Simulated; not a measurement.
Consider the cleavage of the P–B bond: `PBS` + `NCS` → `NCSP` + `BS`.

Isolated molecules relaxed with PBE0-D4/def2-TZVP; ΔE leaves out vibrations. CBS: MP2 limit from def2 TZ/QZ plus the TZ coupled-cluster correction, frozen cores. This one scheme is used for every species. Functionals use def2-TZVPP. One conformer a species, not always the lowest.

`PBS`:

```xyz
7

P    -0.239   -0.555    1.205
B     0.630   -0.196   -0.436
S     0.674    1.369   -1.267
H    -1.434    0.184    1.027
H    -0.774   -1.827    0.889
H     1.331   -1.033   -0.921
H    -0.188    2.059   -0.498
```

`NCS`:

```xyz
8

N    -0.384   -0.622   -0.873
C    -0.207    0.455    0.073
S    -0.096   -0.128    1.784
H    -0.515   -0.253   -1.808
H     0.428   -1.226   -0.889
H    -1.098    1.087    0.053
H     0.657    1.106   -0.106
H     1.215   -0.419    1.766
```

`NCSP`:

Cartesian coordinates in Å:
```
N 1.230 1.134 -0.303
C -0.174 1.180 -0.083
S -0.927 -0.140 0.983
P -0.480 -1.793 -0.230
H 1.489 0.321 -0.849
H 1.745 1.109 0.568
H -0.697 1.168 -1.039
H -0.448 2.098 0.441
H -1.759 -2.407 -0.254
H 0.022 -2.669 0.765
```

`BS`:

Cartesian coordinates in Å:
```
B 0.194 0.078 -0.541
S -1.047 0.070 0.714
H -0.170 0.400 -1.629
H 1.321 -0.222 -0.302
H -0.297 -0.327 1.757
```

Question: Is it downhill or uphill in electronic energy at CCSD(T)/CBS, and by how much? (An estimate is asked.)

Answer: The calculation gave: Downhill: ΔE = -0.07 eV.

Question: What do these levels give: BLYP-D4, ωB97M-V, revPBE, BHLYP, CCSD/def2-SVP, HF/def2-TZVPP? (Best estimate.)

Answer: The calculation gave: BLYP-D4 -0.14, ωB97M-V -0.09, revPBE -0.07, BHLYP -0.08, CCSD/def2-SVP 0.08, HF/def2-TZVPP -0.07 eV.

Largest T1 diagnostic among the species: 0.016.

Leaving LDA and LC-ωPBE aside and taking each functional with its dispersion term where it has one, the values, not all of them listed here, spread over 0.11 eV, from BLYP-D4 to B97M-V. At CCSD(T), def2-SVP lies +0.14 eV from the extrapolated value and def2-TZVPP +0.03 eV.

Wall times of runs on species here (5 to 10 atoms): CCSD(T)/def2-SVP single point (4 runs), 0.3 to 4.5 s each; PBE0-D4/def2-TZVPP single point (4 runs), 0.55 to 4.6 s each; LC-wPBE/def2-TZVPP single point (3 runs), 1.6 to 4.4 s each; wB97M-V/def2-TZVPP single point (4 runs), 2.1 to 17 s each; CCSD(T)/def2-TZVPP single point (4 runs), 1.5 s to 2.3 min each; PBE0-D4/def2-TZVP vibrational analysis (4 runs), 8 s to 3.3 min each. They ran on 2 threads of various AMD EPYC, Arm Neoverse and Intel Xeon processors. The hosts were shared, so the times are rough. The program was a development build.
